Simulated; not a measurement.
We consider fcc Cu, described by PBE (PAW).

Settings: plane-wave cutoff 520 eV, 18×18×18 k mesh, Fermi–Dirac smearing 0.1 eV, perturbation theory, force constants from a 6×6×6 q mesh, no spin polarisation, scalar-relativistic PAW data made under PBE.

Quasi-harmonic lattice constant against temperature at zero pressure (zero-point motion included); the last value is withheld.

```json
[
 {"T (K)": "300", "lattice constant (Å)": "3.6502"},
 {"T (K)": "400", "lattice constant (Å)": "3.6569"},
 {"T (K)": "500", "lattice constant (Å)": "3.6640"},
 {"T (K)": "600", "lattice constant (Å)": "3.6715"},
 {"T (K)": "700", "lattice constant (Å)": "3.6793"},
 {"T (K)": "800", "lattice constant (Å)": "?"}
]
```

Task: Fit a straight line to the rows shown and predict the value at 800 K, and give the mean linear expansion coefficient over the rows shown.

Result: Means: 500 K and 3.66438 Å. Σ(T − T̄)(y − ȳ) = 7.2800 and Σ(T − T̄)² = 100000, so the slope is 7.28e-05 Å/K. Divided by the mean, α = 19.9 × 10⁻⁶/K. At 800 K: 3.66438 + (7.28e-05) × 300 = 3.6862 Å. The run gives 3.6876 Å.

At 300 K the run's own coefficient is 17.9 × 10⁻⁶/K.

Anharmonicity beyond the change of volume is left out.

The program is a code for electronic structure.
